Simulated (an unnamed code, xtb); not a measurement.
Ranking isomers of C2H2F2

4 gas-phase structures of C2H2F2, found in a search over its isomers (lower ones may exist). Each was relaxed with GFN2-xTB:

A. `F[C]CF`, a singlet
B. `F/C=C/F`, a singlet
C. `C=C(F)F`, a singlet
D. `F/C=C\F`, a singlet

Q: Estimate their order in r2SCAN-D4/def2-SVP energy at these geometries, lowest first.

A: Calculated order at r2SCAN-D4/def2-SVP: C (0.0), D (12.5), B (12.7), A (68.3) kcal/mol. Less than 1 kcal/mol parts D and B, so the order within that pair means little.

Energies above the lowest of each column, in kcal/mol; the last columns are at PBE0-D4/def2-TZVP geometries and were run for some of them only (a dash: not run or not comparable):

```
structure  GFN2-xTB  HF/STO-3G  r2SCAN-D4/def2-SVP  PBE0-D4/def2-TZVP  CCSD(T)/def2-TZVPP
        C       0.0        0.0                 0.0                0.0                 0.0
        D       7.7        9.7                12.5               10.5                 9.9
        B       5.0        9.8                12.7               11.3                10.6
        A      62.9       53.0                68.3                  –                   –
```

Every level run on C puts it lowest or level with the lowest. Some further structures that were screened fall inside this span and aren't listed. Flexible structures stand in one conformer each, not always the lowest. Frequencies (PBE0-D4/def2-TZVP) were run for B, C, D alone.

Over these structures GFN2-xTB departs from r2SCAN-D4/def2-SVP by 2.2 kcal/mol on average once a common shift is removed. The r2SCAN-D4/def2-SVP energy: about 0.88 s on a shared host. (unnamed code, xtb 6.7.1.)

Hardware used for the timed runs behind this: 2 threads of Arm Neoverse V1. The machines were shared, and the unnamed code was a development build.
